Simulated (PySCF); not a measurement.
Gas-phase reaction: SiH2F2 + CHF → CH3SiF3

Method: PySCF energies (xtb for GFN2) plus ideal-gas RRHO corrections (1 bar). † marks an energy on the PBE0/def2-TZVP geometry and frequencies; other levels use their own. MP2 and CCSD(T) freeze the core. 6-31G* has spherical d functions here. All species are closed-shell singlets. B3LYP is the form with VWN-RPA correlation. CHF: computed as isolated molecules; such fragments, hydroxides, amides, oligomers or adducts are transient or little studied in the gas. MP2 isn't extrapolated to the basis-set limit; its ΔH°(298 K) is -648.2 kJ in def2-SVP and -675.1 kJ in def2-TZVPP. CCSD(T) isn't extrapolated to the basis-set limit; its ΔH°(298 K) is -608.8 kJ in def2-SVP and -638.9 kJ in def2-TZVPP. The harmonic model lacks anharmonicity and excited electronic states, which grow with temperature; levels with a mode under 35 cm⁻¹ are left out. Internal rotation in CH3SiF3 is treated as a harmonic vibration of one conformer, which makes the entropy rough.

| level | ΔE electronic, kJ | ΔH°(298 K), kJ | ΔS°(298 K), J/K | ΔG°(2000 K), kJ |
|---|---|---|---|---|
| B3LYP/6-31G* | -657 | -631 | -170 | -307 |
| BLYP/def2-TZVP† | -627 | -602 | -170 | -278 |
| CCSD(T)/def2-SVP† | -634 | -609 | -170 | -284 |
| CCSD(T)/def2-TZVPP† | -664 | -639 | -170 | -315 |
| GFN2-xTB | -535 | -508 | -159 | -200 |
| HF/def2-TZVP† | -621 | -596 | -170 | -271 |
| MP2/def2-TZVPP† | -700 | -675 | -170 | -351 |
| r2SCAN/def2-TZVP† | -693 | -668 | -170 | -343 |
| ωB97X-V/def2-TZVP† | -666 | -641 | -170 | -316 |
ΔH° is lowest at MP2/def2-TZVPP† and highest at GFN2-xTB. No reference value is set beside these.
